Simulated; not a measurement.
The structure below was handed to an optimiser as a first guess. AlF3 (intended: SMILES [F][Al]([F])[F]), positions of Al1 and F2 exchanged.

```xyz
4

Al    -1.3751    -0.8754     0.0297
F      0.0015    -0.0026    -0.0014
F     -0.0132     1.5070    -0.6161
F      1.3868    -0.6291     0.5877
```
Charge 0, spin multiplicity 1.

The numbers are results of PBE/def2-TZVP, restricted, not measurements.

After 13 energy evaluations the energy has fallen by 298.7 kcal/mol and the intended bonds are there. Against the start: Newly counted as bonds: Al1–F3 (2.82 → 1.65 Å), Al1–F4 (2.83 → 1.65 Å). The end point (D3h): minimum.

Final geometry:
```xyz
4

Al    -0.0001    -0.0001    -0.0001
F      1.3164     0.9761     0.1658
F     -1.3765     0.5841    -0.6912
F      0.0602    -1.5602     0.5255
```

The atoms move far (RMSD 1.16 Å between start and end), and the energy falls at every step as Al returns to the centre. Bonds are judged by distance (1.2 times the sum of covalent radii, 1.32 for bridging hydrogen, 1.5 where pieces are held stiffly; atoms across a flat four-ring of two O, N, S or halogen bridges, and doubly bridged s-block atoms, are not joined).
